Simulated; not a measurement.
# Abstraction of H: AlH(CH3)(SH) + MgNH2 → Al(CH3)(SH) + MgH(NH2)

Species: AlH(CH3)(SH), singlet; MgNH2 `[NH2][Mg]`, doublet; Al(CH3)(SH), doublet; MgH(NH2), singlet. A radical takes H: the energy is the difference in strength between the Al–H bond broken and the Mg–H bond made.

Shapes, held fixed at every level: PBE0-D4/def2-TZVP. Flexible molecules stand in one conformer, not always the lowest. Programs: an electronic-structure code. The zero-point and thermal change to 298 K, harmonic and unscaled (PBE0-D4/def2-TZVP), is -3.4 kJ/mol.

**Question.** Estimate ΔH(298 K) of this reaction.

**Answer.** The highest level, CCSD(T)/def2-TZVPP, gives ΔH(298 K) = +59.2 kJ/mol; the levels span +51.0 to +66.1. The column of differences is taken from that level and isn't an error. No measured value is set beside it here. Open shells run unrestricted. Outer-core shells of Mg are correlated in most correlated rows, in sets that cover them unevenly. Core time is wall time times threads, on shared x86 and Arm servers, and rough.

| level | kind | ΔH(298 K) (kJ/mol) | less CCSD(T)/def2-TZVPP | core time (sum over the molecules) |
| --- | --- | --- | --- | --- |
| MP2/def2-SVP | perturbation theory | +66.1 | +6.9 | – |
| PBE-D4/def2-TZVPP | GGA | +51.0 | -8.2 | 16 s |
| r2SCAN-D4/def2-TZVPP | meta-GGA | +54.9 | -4.3 | 23 s |
| B3LYP-D4/def2-TZVPP | global hybrid | +53.6 | -5.6 | 21 s |
| BHLYP-D4/def2-TZVPP | global hybrid | +58.4 | -0.8 | 16 s |
| PBE0-D4/def2-TZVPP | global hybrid | +55.8 | -3.4 | 15 s |
| CCSD(T)/def2-SVP | coupled cluster or CI | +60.7 | +1.5 | 14 s |
| CCSD(T)/def2-TZVPP | coupled cluster or CI | +59.2 | 0.0 | 3 min |

Run times: 32 timed runs behind this (inputs of 4 to 8 atoms) took 0.4 s to 2.4 min of wall time each (median 3.1 s), on 2 threads (processor not recorded). Among them: CCSD(T)/def2-SVP single point (4 runs), 0.4 to 3.9 s each; PBE0-D4/def2-TZVPP single point (4 runs), 0.75 to 3.1 s each; r2SCAN-D4/def2-TZVPP single point (4 runs), 1.5 to 4.2 s each; PBE0-D4/def2-TZVP vibrational analysis (4 runs), 5.5 s to 2.4 min each. Each time covers all that its run computed. The program was a development build.
